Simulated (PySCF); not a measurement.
Species: C3H4F (doublet state).
SMILES with atom numbers: `[CH2:1]=[C:2][CH2:3][F:4]` (hydrogens: H5, H6 on C1; H7, H8 on C3)

Geometry (GFN2-xTB, Å), atoms numbered from 1 in this order:
```
atom  x, y, z in Å
C1     1.3726   -0.2389    0.4765
C2     0.0888   -0.3548    0.4360
C3    -1.1112    0.0938   -0.2402
F4    -0.8420    1.0268   -1.2513
H5     1.9816   -0.7894    1.1785
H6     1.9383    0.4174   -0.1878
H7    -1.6227   -0.7410   -0.7337
H8    -1.7965    0.5956    0.4531
```

The hyperfine couplings belong to this conformer and change with its torsions.

Level of theory: PySCF, UKS B3LYP, pcH-1 on C F H, non-relativistic, mean-field spin-orbit, GIAO. Geometry: GFN2-xTB, one conformer, isolated molecule. The geometry wasn't refined by DFT: couplings that depend on bond lengths, twists or pyramidal angles can differ widely from those at the functional's own minimum. The SCF solution wasn't tested for stability.

Principal values of hyperfine tensors in MHz (contact and dipolar terms together), for some of the nuclei:

| atom | isotope | A1 | A2 | A3 | alike by the symmetry of this geometry |
| --- | --- | --- | --- | --- | --- |
| C2 | 13C | 167.20 | 187.06 | 389.72 | none |
| F4 | 19F | 94.05 | 104.77 | 495.60 | none |
| H5 | 1H | 123.19 | 124.41 | 140.83 | none |
| C3 | 13C | 64.50 | 66.60 | 77.02 | none |
| C1 | 13C | -39.38 | -18.88 | -6.99 | none |
| H8 | 1H | 2.59 | 6.44 | 22.18 | H7 |

(1) Split each tensor into its isotropic and traceless parts, and turn a_iso into mT with g = 2.0021.

(2) What spin density at the nucleus of H5 lies behind its contact coupling (g_N = 5.58569)?

(3) H6 (1H, g_N = 5.58569) isn't in the table. Its spin density at the nucleus is 0.04196 bohr⁻³. What is its contact coupling?

(4) Name the largest traceless tensor T of the table and describe it.

(5) In a single crystal, with the field along each principal axis of the tensor of H5 in turn, what first-order splitting does this nucleus give (isotropic g, quadrupole terms neglected)?

Answers

(1) a_iso = (A1 + A2 + A3)/3, Ti = Ai − a_iso; 1 mT corresponds to 28.022 MHz.

```csv
atom,a_iso (MHz),a_iso (mT),T1,T2,T3
C2,247.99,8.850,-80.79,-60.93,141.73
F4,231.47,8.260,-137.42,-126.70,264.12
H5,129.48,4.621,-6.28,-5.07,11.35
C3,69.37,2.476,-4.87,-2.78,7.65
C1,-21.75,-0.776,-17.63,2.87,14.76
H8,10.40,0.371,-7.82,-3.96,11.78
```

(2) a_FC = 800.24 MHz bohr³ × g_N × ρ(0)/(2S). With a_FC = 129.48 MHz and 2S = 1, ρ(0) = 0.02897 bohr⁻³. In magnitude that is 9.1 % of the 1/π = 0.318 of a free hydrogen atom.

(3) By the same relation, a_FC = 187.5 MHz. Its full tensor has the principal values 182.73, 185.69, 194.22 MHz.

(4) F4: -137.4, -126.7, 264.1 MHz, nearly axial, close to the ratio −1:−1:+2.

(5) 2 lines (I = 1/2), spaced by |A_i|/(g × 13.996): 4.40, 4.44, 5.03 mT along the axes of A1, A2 and A3.

Run time: the PySCF run behind this (8 atoms in its input) took 9.5 s of wall time on one thread of Arm Neoverse V2, with a peak memory of 0.47 GiB. The host was shared, so the time is rough.
